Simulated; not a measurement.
The input, for the program:

```yaml
crystal:
  periodic: [false, false, false]
  atoms:
    - {symbol: W, position_ang: [0.006577, -0.005934, 0.332874]}
    - {symbol: Si, position_ang: [0.008668, 0.001272, -1.987140]}
    - {symbol: H, position_ang: [-1.237762, 1.101325, 0.207787]}
    - {symbol: H, position_ang: [0.527289, 1.049601, -2.894922]}
    - {symbol: H, position_ang: [-0.730702, -1.104064, -2.656178]}
basis:
  gaussian: {orbitals: def2-SVP}
total_charge: 1
magnetization: {spin_polarized: false}
correlation: {method: mp2, electrons: valence}
```

```sh
$ dft run in.yaml --threads 1 --pin off --events-out ev --progress --plain --max-ram 2393MiB
```

Log:

```
642 factors; integrals over basis functions are off by at most 9.2e-4 eV
mean field evaluation 1: about -9698.9672 eV, gradient 2.6e1 eV
mean field evaluation 2: about -9698.9712 eV, gradient 2.6e1 eV
mean field evaluation 4: about -9701.1978 eV, gradient 4.1e0 eV
mean field evaluation 8: about -9701.4158 eV, gradient 5.2e-1 eV
mean field evaluation 16: about -9701.7189 eV, gradient 3.2e-1 eV
mean field evaluation 32: about -9701.7417 eV, gradient 4.7e-1 eV
mean field evaluation 64: about -9701.7255 eV, gradient 1.7e-1 eV
mean field evaluation 96: about -9701.4160 eV, gradient 1.8e0 eV
mean field evaluation 128: about -9701.3587 eV, gradient 3.8e-5 eV
mean field evaluation 160: about -9701.6828 eV, gradient 2.1e0 eV
mean field -9701.74218669 eV, -356.5324492840 hartree, gradient 4.6e-6 eV, S^2 0.000000; 14 other end points of the search recorded, 0 dependent functions left out; unrestricted orbitals would lower it
unrestricted determinant -9702.78449612 eV, -356.5707534490 hartree, S^2 1.8193
5 core orbitals not correlated: weight in the atoms' cores, before any rotation towards them, 1.000 or more for the frozen orbitals, at most 0.000 for the correlated occupied ones
reference -9701.74218669 eV, -356.5324492840 hartree; 10, 10 occupied and 50, 50 virtual orbitals, 642 factors
second order -9.58653105 eV of doubles, -0.00000000 eV of singles
Total energy: -9711.32871774 eV, -356.8847478021 hartree
```

Ran on 1 thread of Arm Neoverse V2, shared host: 3.6 s wall, 0.09 GiB peak host memory.
